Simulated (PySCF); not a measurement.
Cost of excited-state runs on isobutyraldehyde, C$_{4}$H$_{8}$O

Bonds (- single, = double, # triple, : aromatic): C1-C2 1.525 Å, C2-C3 1.526 Å, C2-C4 1.504 Å, C4=O5 1.199 Å. C1 carries H6, H7, H8; C2 carries H9; C3 carries H10, H11, H12; C4 carries H13.

PySCF with density fitting, on 1 thread of an AMD EPYC 9R45 96-Core, shared host. Command: `OMP_NUM_THREADS=1 python excited_run.py task.json out`

Problem. How long does each of these runs take, and how much memory?
- first hyperpolarisability, CAM-B3LYP/def2-TZVPD; usual settings
- excited states, CAM-B3LYP/def2-TZVPD; Tamm-Dancoff; spin-orbit couplings; 6 states; 5 triplets; quadratic response for 4 states
- excited states, CAM-B3LYP/def2-TZVPD; two-photon moments; 8 states; quadratic response for 6 states; 0 triplets

Solution. 
```
                      run                 level  basis functions  wall time  peak memory (GiB)
first hyperpolarisability  CAM-B3LYP/def2-TZVPD              260       17 s                0.9
           excited states  CAM-B3LYP/def2-TZVPD              260       18 s               0.89
           excited states  CAM-B3LYP/def2-TZVPD              260       22 s               0.93
```
Times from a shared host are rough.
